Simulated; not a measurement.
`C#CCC(C)=O` + `C=O` → `CC(=O)C=O` + `C#CC`  (formal exchange of groups at a C–C bond)

Computed with an electronic-structure code on PBE0-D4/def2-TZVP structures; ΔE is electronic, products minus reactants. CBS: MP2 limit from def2 TZ/QZ plus the TZ coupled-cluster correction, frozen cores. This one scheme is used for every species. Functionals use def2-TZVPP. HSE06 is defined as in plane-wave codes. Each species was taken in one conformer, which may not be the lowest.

`C#CCC(C)=O`:

```xyz
12

C     0.989   -2.059   -0.857
C     0.119   -1.236   -0.780
C    -0.919   -0.229   -0.690
C    -0.539    1.061    0.043
C     0.490    0.967    1.127
O    -1.094    2.088   -0.249
H     1.758   -2.791   -0.929
H    -1.284    0.054   -1.679
H    -1.781   -0.638   -0.146
H     0.551    1.913    1.661
H     1.459    0.720    0.686
H     0.250    0.150    1.813
```

`C=O`:

```xyz
4

C     0.001   -0.005    0.001
O    -0.347    1.125   -0.179
H     0.874   -0.256    0.637
H    -0.528   -0.864   -0.459
```

`CC(=O)C=O`:

```xyz
9

C     0.932   -0.619   -0.332
C    -0.492   -0.377    0.041
O    -1.354   -1.218    0.081
C    -0.886    1.055    0.404
O    -0.113    1.970    0.404
H     1.201    0.008   -1.187
H     1.084   -1.670   -0.566
H     1.586   -0.309    0.487
H    -1.958    1.161    0.667
```

`C#CC`:

Cartesian coordinates in Å:
```
C -1.581 -0.339 -0.525
C -0.465 -0.100 -0.155
C 0.883 0.190 0.293
H -2.570 -0.552 -0.854
H 1.599 -0.504 -0.154
H 1.176 1.204 0.014
H 0.959 0.102 1.379
```

```
             level  ΔE (kJ/mol)  difference from CCSD(T)/CBS
         revPBE-D4        -19.5                         -0.2
          HSE06-D4        -20.9                         -1.6
          BHLYP-D4        -20.7                         -1.4
      CAM-B3LYP-D4        -22.1                         -2.8
              BLYP        -27.3                         -8.0
           r2SCANh        -23.7                         -4.4
             HSE06        -23.4                         -4.1
RPA@PBE/def2-TZVPP        -19.0                          0.3
SCS-MP2/def2-TZVPP        -19.0                          0.3
   CCSD/def2-TZVPP        -19.6                         -0.3
       CCSD(T)/CBS        -19.3                            0
```

Question: What do rigid-rotor, harmonic-oscillator terms from PBE0-D4/def2-TZVP frequencies (298.15 K, 1 bar) make of the CCSD(T)/CBS value? (Estimate.)

Answer: the program gave: ΔZPE = +1.8 kJ/mol, ΔH = -18.0 kJ/mol, ΔS = -1 J/(mol·K), ΔG = -17.7 kJ/mol. Modes under 50 cm⁻¹ make the entropy rough.

Largest T1 diagnostic among the species: 0.015.

In def2-TZVPP, CCSD(T) changes the Hartree–Fock value by +3.4 kJ/mol (the triples alone add −0.1 kJ/mol) and MP2 changes it by +5.4 kJ/mol. From BLYP to BHLYP (50 % exact exchange), in def2-TZVPP and without D4, ΔE moves by +3.1 kJ/mol.

CCSD(T)/CBS has its own doubt, a few kJ/mol and more with outer-core shells, so smaller differences from it don't rank the levels.

Wall times of runs on species here (4 to 12 atoms): HSE06-D4/def2-TZVPP single point, 0.45 s on 2 threads; PBE-D4/def2-TZVPP single point (4 runs), 0.4 to 2.2 s each on 2 to 4 threads; BHLYP-D4/def2-TZVPP single point (4 runs), 0.35 to 2.5 s each on 2 to 4 threads; CAM-B3LYP-D4/def2-TZVPP single point (4 runs), 0.4 to 2.8 s each on 2 to 4 threads; PBE0-D4/def2-TZVP relaxation (4 runs), 4.1 to 30 s each on 2 to 4 threads; PBE0-D4/def2-TZVP vibrational analysis (4 runs), 4 s to 1.8 min each on 2 to 4 threads. They ran on various Arm Neoverse and Intel Xeon processors (where recorded). Some hosts were shared, so the times are rough. The program was a development build.
